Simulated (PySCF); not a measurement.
Assignment exercise: C3H3F3

Geometry (Å), atoms numbered from 1 in this order:
```xyz
9

F     1.207    1.546   -0.654
C     1.348    0.386   -0.026
C     0.320   -0.409    0.251
C    -1.090   -0.091   -0.103
F    -1.852   -0.066    1.017
F    -1.596   -1.056   -0.907
H     2.389    0.168    0.230
H     0.504   -1.353    0.769
H    -1.190    0.879   -0.616
```

One conformer, relativity neglected, no solvent, fast rotation and ring inversion assumed for equivalent nuclei. PBE/pcSseg-2 with gauge-including orbitals; J: B3LYP/pcJ-1; structure optimised with PBE0-D3(BJ)/def2-SVP; PySCF 2.14.0 with density-fitted response routines.

Chemical shifts δ = σref − σ; TMS for ¹³C and ¹H, all at this level.

**Question.** Assign these signals to the numbered atoms. ¹³C{¹H} NMR (computed): δ 164.8 (dt, J = 350.2, 10.6 Hz), 119.4 (td, J = 292.5, 14.0 Hz), 116.4 (td, J = 29.7, 2.7 Hz).

**Answer.** 
| δ (ppm) | atoms | environment | reason |
| --- | --- | --- | --- |
| 164.8 | C2 | alkene CH | the olefinic region |
| 119.4 | C4 | allylic sp3 CH bonded to 2 F | 2 electronegative neighbours deshield it |
| 116.4 | C3 | alkene CH | as expected for a trigonal carbon in a double bond |

**Question.** Assign these signals to the numbered atoms. ¹H NMR (600 MHz, computed): δ 6.95 (td, J = 61.9, 9.3 Hz, 1H), 6.87 (dd, J = 87.8, 6.1 Hz, 1H), 5.20 (m, 1H).

**Answer.** 
| δ (ppm) | atoms | environment | reason |
| --- | --- | --- | --- |
| 6.95 | H9 | hydrogen on an allylic sp3 CH bonded to 2 F | its carbon carries F, hence the downfield position |
| 6.87 | H7 | hydrogen on an alkene CH | a vinylic proton, deshielded by the sp2 carbon and the C=C anisotropy |
| 5.20 | H8 | hydrogen on an alkene CH | – |

H9 and H7 lie closer than the usual error of such a calculation, so a measured spectrum could show them in the other order.

Common functionals overestimate the size of one-bond C–F couplings by tens of Hz; these are unscaled. Multiplet labels drop couplings under 1 Hz and merge nearly equal ones. Unscaled 3J(H,H) at this level run about 10 % above measured values. Shifts are as computed, not scaled to solution data. Of 1211 compounds with measured shifts, 218 miss one by over three times the rms of a fit or turn the order of signals round; such compounds aren't used in these exercises. Couplings across =CH–CH2 type bonds come from one rotamer and its mirror image, and can be 1–2 Hz further off. Vicinal couplings across rotatable single bonds and in flexible rings belong to the one computed conformer; a conformer average would change them.

Wall-clock times with 9 atoms in the input: B3LYP/pcJ-1 indirect spin-spin coupling, 53 s; PBE/pcSseg-2 NMR shielding, 55 s. They ran on one thread of Arm Neoverse N1. Each time covers all that its run computed. The hosts were shared with other jobs.
